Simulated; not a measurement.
in.yaml

```yaml
crystal:
  periodic: [false, false, false]
  atoms:
    - {symbol: B, position_ang: [0.000000, 0.000000, 0.528851]}
    - {symbol: Al, position_ang: [0.000000, 0.000000, -1.379962]}
    - {symbol: H, position_ang: [0.000000, 0.000000, 3.801851]}
    - {symbol: H, position_ang: [0.000000, 0.000000, -2.950740]}
basis:
  gaussian: {orbitals: 6-31G}
magnetization: {spin_polarized: false, initial_magnetization: 2}
correlation: {method: fic_mrcisd_q, electrons: outside_noble_gas, active_space: {window: {electrons: 4, orbitals: 4}}}
```

```sh
$ dft run in.yaml --threads 1 --pin off --events-out ev --progress --plain --max-ram 2393MiB
```

The program prints:

```
328 factors; integrals over basis functions are off by at most 1.3e-4 eV
mean field evaluation 1: about -7271.4414 eV, gradient 1.4e1 eV
mean field evaluation 2: about -7271.4638 eV, gradient 1.4e1 eV
mean field evaluation 4: about -7275.3212 eV, gradient 4.9e0 eV
mean field evaluation 8: about -7276.7060 eV, gradient 8.7e-1 eV
mean field evaluation 16: about -7276.7286 eV, gradient 1.8e-6 eV
mean field evaluation 32: about -7275.4313 eV, gradient 2.1e-6 eV
mean field evaluation 64: about -7276.8571 eV, gradient 1.4e-6 eV
mean field evaluation 96: about -7271.8457 eV, gradient 1.6e-3 eV
mean field evaluation 128: about -7274.6758 eV, gradient 4.1e-1 eV
mean field evaluation 160: about -7274.6734 eV, gradient 1.4e-2 eV
...
mean field -7276.85709741 eV, -267.4195658990 hartree, gradient 1.5e-6 eV, S^2 2.000000; 17 other end points of the search recorded, 0 dependent functions left out
reference -7276.85709741 eV, -267.4195658990 hartree; 11, 9 occupied and 15, 17 virtual orbitals, 328 factors
state -7278.73705343 eV, -267.4886530085 hartree
...
state -7278.73705343 eV, -267.4886530085 hartree; corrected -7280.98201748 eV, -267.5711539154 hartree
state -7277.65991184 eV, -267.4490687850 hartree
...
contracted CI cycle   4: correlation -1.88484033 eV, -0.0692666044 hartree, residual 2.61e-1 eV
contracted CI cycle   5: correlation -1.88739276 eV, -0.0693604047 hartree, residual 1.56e-1 eV
contracted CI cycle   6: correlation -1.88834486 eV, -0.0693953938 hartree, residual 8.61e-2 eV
contracted CI cycle   7: correlation -1.88884563 eV, -0.0694137966 hartree, residual 8.25e-2 eV
contracted CI cycle   8: correlation -1.88936782 eV, -0.0694329867 hartree, residual 7.61e-2 eV
contracted CI cycle   9: correlation -1.88962118 eV, -0.0694422974 hartree, residual 3.58e-2 eV
contracted CI cycle  10: correlation -1.88967058 eV, -0.0694441131 hartree, residual 1.40e-2 eV
contracted CI cycle  11: correlation -1.88967722 eV, -0.0694443571 hartree, residual 4.97e-3 eV
contracted CI cycle  12: correlation -1.88967799 eV, -0.0694443852 hartree, residual 1.59e-3 eV
contracted CI cycle  13: correlation -1.88967807 eV, -0.0694443882 hartree, residual 5.77e-4 eV
state -7277.65991184 eV, -267.4490687850 hartree; corrected -7279.69600549 eV, -267.5238938464 hartree
state -7278.73705343 eV, -267.4886530085 hartree; corrected -7280.98201748 eV, -267.5711539154 hartree
Total energy: -7280.98201748 eV, -267.5711539154 hartree
```

Natural occupations: 1.1637 1.0000 1.0000 0.8363.

For the same geometry and basis full CI lies 8.0 meV lower.

Ran on 1 thread of Arm Neoverse V2, shared host: 1.3 s wall, 0.17 GiB peak host memory.
